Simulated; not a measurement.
Input:

Input:
```yaml
crystal:
  periodic: [false, false, false]
  atoms:
    - {symbol: Li, position_ang: [-0.00000000, -0.00000000, -1.36098014]}
    - {symbol: Li, position_ang: [0.00000000, 0.00000000, 1.36098014]}
basis:
  gaussian:
    orbitals: def2-TZVP
magnetization: {spin_polarized: false}
correlation: {method: mp2, electrons: outside_noble_gas}
relax: {f_tol: 0.003, max_steps: 100}
```

Q: What final total energy does it print?

A: -14.88571 Eh (MP2/def2-TZVP). The basis has 28 functions.
